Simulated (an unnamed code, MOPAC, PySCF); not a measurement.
Noncovalent pair: HCl (SMILES Cl) (first 2 atoms) with HCl (SMILES Cl); geometry from B3LYP-D3(BJ)/def2-TZVP, rigid monomers moved along the line of their centres of mass till Cl1···H4 is 2.24 Å.
(charge 0, multiplicity 1):
```xyz
4

Cl     0.162     0.470     0.070
H     -0.610    -0.446    -0.393
Cl    -0.637    -0.890     3.194
H     -0.217    -0.245     2.161
```

Monomers are frozen at their geometry in the pair; levels with a basis set take the counterpoise correction.

The state reached by PM3, PM7 isn't checked; PM7 holds dispersion and hydrogen-bond terms.

The values were computed with the unnamed code (Gaussian orbitals); MOPAC for PM3, PM7 (differences of heats of formation); PySCF for the dispersion terms. Values without a source in brackets are computed.

### Question
One of these levels gives -1.75 kcal/mol for the interaction energy. Which?
(A) PBE-D4/def2-TZVPPD
(B) HF/aug-cc-pV(Q+d)Z
(C) PM7
(D) PM3

### Answer
D, PM3. The others give -0.58 (PM7), 1.56 (HF/aug-cc-pV(Q+d)Z), -2.24 (PBE-D4/def2-TZVPPD)

The unnamed code is a first-principles code.
